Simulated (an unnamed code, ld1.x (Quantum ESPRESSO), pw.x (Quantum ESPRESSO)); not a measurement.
What a changed setting does to a pw.x run (fcc Cm)

Potential: norm-conserving RRKJ (Kleinman–Bylander form), ld1.x (Quantum ESPRESSO) 7.5, PBE; core [Rn], reference 5f7 6d1 7s2 7p0; waves: 7p (bound, empty): rc 3.70 bohr; 6d (bound): rc 3.75 bohr; 5f (bound): rc 1.65 bohr; 7s (bound): rc 2.80 bohr; local part: the s channel; core correction: none; rho0 0.02.

The reference run (k-mesh 12³, cutoffs 135/540 Ry, Fermi–Dirac 0.01 Ry, mixing_beta 0.4, conv_thr 1e-9, no spin) gives -10.56 GPa at 29.973 Å³/atom, where all-electron LAPW gives -11.93 GPa. This run, with its own iteration cap, changes mixing_beta to 0.05.

```
&control
  calculation='scf', prefix='x', pseudo_dir='./', outdir='./tmp', tstress=.true., disk_io='none'
/
&system
  ibrav=0, nat=1, ntyp=1, ecutwfc=135, ecutrho=540, nbnd=12,
  occupations='smearing', smearing='fd', degauss=0.01
/
&electrons
  conv_thr=1e-09, mixing_beta=0.05, electron_maxstep=60
/
ATOMIC_SPECIES
Cm 1.0 Cm.UPF
CELL_PARAMETERS angstrom
  0.00000000 2.46547199 2.46547199
  2.46547199 0.00000000 2.46547199
  2.46547199 2.46547199 0.00000000
ATOMIC_POSITIONS crystal
Cm 0.0000 0.0000 0.0000
K_POINTS automatic
12 12 12 0 0 0
```

```bash
pw.x < Cm.scf.in > Cm.scf.out
```

Question: How does the run end?

Answer: It converges in 16 iterations; the free energy moves by +0.0 meV/atom and the pressure by +0.01 GPa. The result is that of the reference run.

```
Message from routine setup:
     using ibrav=0 with symmetry is DISCOURAGED, use correct ibrav instead
     lattice parameter (alat)  =       6.5889  a.u.
     unit-cell volume          =     202.2678 (a.u.)^3
     number of electrons       =        10.00
     number of Kohn-Sham states=           12
     kinetic-energy cutoff     =     135.0000  Ry
     charge density cutoff     =     540.0000  Ry
     scf convergence threshold =      1.0E-09
     Exchange-correlation= PBE
     number of k points=    72  Fermi-Dirac smearing, width (Ry)=  0.0100
     iteration #  1     ecut=   135.00 Ry     beta= 0.05
     total energy              =     -52.90099938 Ry
     estimated scf accuracy    <       0.06819226 Ry
     iteration #  2     ecut=   135.00 Ry     beta= 0.05
     total energy              =     -52.89703961 Ry
     estimated scf accuracy    <       0.02714604 Ry
     iteration #  3     ecut=   135.00 Ry     beta= 0.05
     total energy              =     -52.89783704 Ry
     estimated scf accuracy    <       0.00159247 Ry
     iteration #  4     ecut=   135.00 Ry     beta= 0.05
     total energy              =     -52.89854273 Ry
     estimated scf accuracy    <       0.00098828 Ry
     iteration #  5     ecut=   135.00 Ry     beta= 0.05
     total energy              =     -52.89880381 Ry
     estimated scf accuracy    <       0.00094997 Ry
     iteration #  6     ecut=   135.00 Ry     beta= 0.05
     negative rho (up, down):  5.856E-07 0.000E+00
     total energy              =     -52.89861346 Ry
     estimated scf accuracy    <       0.00096888 Ry
     [... 4 iterations left out ...]
     iteration # 11     ecut=   135.00 Ry     beta= 0.05
     total energy              =     -52.89893876 Ry
     estimated scf accuracy    <       0.00001229 Ry
     iteration # 12     ecut=   135.00 Ry     beta= 0.05
     total energy              =     -52.89894989 Ry
     estimated scf accuracy    <       0.00000008 Ry
     iteration # 13     ecut=   135.00 Ry     beta= 0.05
     total energy              =     -52.89894990 Ry
     estimated scf accuracy    <          3.3E-09 Ry
     iteration # 14     ecut=   135.00 Ry     beta= 0.05
     total energy              =     -52.89894990 Ry
     estimated scf accuracy    <       0.00000002 Ry
     iteration # 15     ecut=   135.00 Ry     beta= 0.05
     total energy              =     -52.89894991 Ry
     estimated scf accuracy    <          1.7E-09 Ry
     iteration # 16     ecut=   135.00 Ry     beta= 0.05
     the Fermi energy is     9.3062 ev
!    total energy              =     -52.89894991 Ry
     estimated scf accuracy    <          9.4E-10 Ry
     smearing contrib. (-TS)   =      -0.06287606 Ry
     The total energy is F=E-TS. E is the sum of the following terms:
     one-electron contribution =      -6.82948757 Ry
     hartree contribution      =      12.92895861 Ry
     xc contribution           =      -9.73189272 Ry
     ewald contribution        =     -49.20365217 Ry
     convergence has been achieved in  16 iterations
          total   stress  (Ry/bohr**3)                   (kbar)     P=     -105.53
     Message from routine punch:
     Nothing written, as per user request (disk_io='none')
```

The run took about 56 s on one core of a shared host (Intel(R) Xeon(R) 6975P-C, 192 threads, 378 GiB, load 60).
